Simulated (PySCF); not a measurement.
Structure problem from calculated spectra and properties.

Elements present: C, F, H and O. Monoisotopic mass: 88.0324 u.

- Triplet: lowest triplet excitation (Tamm–Dancoff): 4.26 eV [TDA wB97X-D/def2-SVPD]
- NMR, other nuclei: isotropic shieldings of nuclei other than C and H, by class: 192 (1 O), 345 (1 F) ppm [GIAO PBE0/pcSseg-1]
- UV, first state: lowest singlet excitation: 6.39 eV (194 nm, f = 0.170) [TDDFT wB97X-D/def2-SVPD]
- Polarisability: 49.1 au [wB97X-D/def2-SVPD]
- Dipole: 1.56 D [wB97X-D/def2-SVPD]
- Rotational structure: rotational constants A, B, C: 7.142, 3.511, 2.651 GHz [GFN2-xTB]
- 13C NMR: chemical shifts (computed TMS as zero) by class: 161.2 (1 C), 105.0 (1 C), 99.5 (1 C), 78.5 (1 C) ppm [GIAO PBE0/pcSseg-1]

Electronic properties: PySCF, gas phase, density fitting. Levels stand in brackets. Isolated species at its GFN2-xTB geometry, gas phase. Each NMR value is the plain mean over a class of atoms that symmetry, rotation or inversion makes alike.

Q: Which formula fits the mass and the elements?

A: C4H5FO (calculated 88.0324). No other formula that holds each of these elements comes within 0.0003 u with a fitting electron parity and a possible valence count.

Q: Give a SMILES that accounts for the data.

A: Numbering: `[F:1][C@@H:2]1[CH:3]=[CH:4][O:5][CH2:6]1`. Its formula, C4H5FO, gives 2 degrees of unsaturation: 1 ring and 1 π bond in the structure found. 4 carbons fall into 4 classes; from least to most shielded: vinylic carbon bearing oxygen [C4] (161.2 ppm), alkene CH carbon [C3] (105.0 ppm), sp3 C–F carbon [C2] (99.5 ppm), ring sp3 carbon bound to oxygen [C6] (78.5 ppm). The other shieldings belong to: 192 ppm, cyclic ether oxygen [O5]; 345 ppm, alkyl fluorine [F1]. The optimised geometry has point group C1 and is an asymmetric top. Structure: `O1C=C[C@H](C1)F`. Computed isomers that give other values at the same levels: `O=C(F)C1CC1` (rotational constant A: 7.575 GHz; this holds for the one conformer computed); `FC1=COCC1` (rotational constant A: 7.888 GHz; this holds for the one conformer computed); `C/C=C/C(=O)F` (13C chemical shifts (computed TMS as zero) by class: 166.3 (1 C), 165.6 (1 C), 124.2 (1 C), 23.1 (1 C) ppm). The assignments are read from this structure; whether some other isomer fits the data as well wasn't checked. The mirror image fits equally.

Run times: 5 timed runs behind this (inputs of 11 atoms) took 11 to 23 s of wall time each (median 19 s), on one thread (processor not recorded). Among them: PBE0/pcSseg-1 NMR shielding (2 runs), 11 to 17 s each; TDDFT PBE0/def2-SVPD, 22 s; TDDFT wB97X-D/def2-SVPD, 23 s. Each time covers all that its run computed.
